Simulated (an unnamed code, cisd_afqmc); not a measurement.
System: SiO, charge 0, singlet. SiO (oxosilicon, SMILES O=[Si]).
B3LYP-D3(BJ)/def2-TZVP minimum from the unnamed code:
```
Si
O 1 1.5131
```

Atomisation energy term by term, kcal/mol (programs: unnamed code, cisd_afqmc). Radicals and triplets start from unrestricted determinants; spin-orbit coupling is neglected. Cores are frozen in correlated methods. Rows without X2C or -DK are non-relativistic. AFQMC/CISD: phaseless, guided by CISD from CCSD amplitudes; bars are statistical, one sigma. Outlying blocks are dropped, and bars are widened where a walk drifts. Over all cases where full CI ran beside it in this data, AFQMC minus full CI had a median of +0.1 mEh and passed +0.4 mEh in a tenth of the cases. CBS(X,Y): correlation extrapolated as X^-3, Hartree-Fock from the larger set (Q,5: extrapolated as (X+1)exp(-9√X)). A bracket is a step between two methods taken in the basis named. '+ core + X2C': CCSD(T) terms for core correlation (cc-pwCVTZ, 1s frozen past Ne) and scalar relativity (cc-pVTZ-DK). The T1 diagnostic of OSi (O=[Si], singlet) reaches 0.030 in the sets run.

```
term                                                basis  kcal/mol
-----------------------  --------------------------------  --------
Hartree-Fock                 CBS(cc-pV(Q+d)Z,cc-pV(5+d)Z)    111.03
CCSD correlation             CBS(cc-pV(Q+d)Z,cc-pV(5+d)Z)     72.30
(T)                          CBS(cc-pV(Q+d)Z,cc-pV(5+d)Z)      8.48
CCSDT(Q) - CCSD(T)                            cc-pV(Q+d)Z      0.38
CCSDTQ - CCSDT(Q)                             cc-pV(D+d)Z     -0.25
core correlation                                cc-pwCVTZ      0.78
scalar relativity                         X2C, cc-pVTZ-DK     -0.26
minus zero-point energy  B3LYP-D3(BJ)/def2-TZVP, harmonic     -1.80
sum: D0                                                       190.7
```

The step beyond CCSD(T) by other levels: CCSDTQ in cc-pV(D+d)Z 0.83; AFQMC/CISD in cc-pV(D+d)Z 1.21 ± 0.34; CCSDT(Q) in cc-pV(D+d)Z 1.08; AFQMC/CISD in cc-pV(T+d)Z 0.25 ± 0.26; CCSDT(Q) in cc-pV(T+d)Z 0.49; AFQMC/CISD in cc-pV(Q+d)Z 0.16 ± 0.30 kcal/mol.
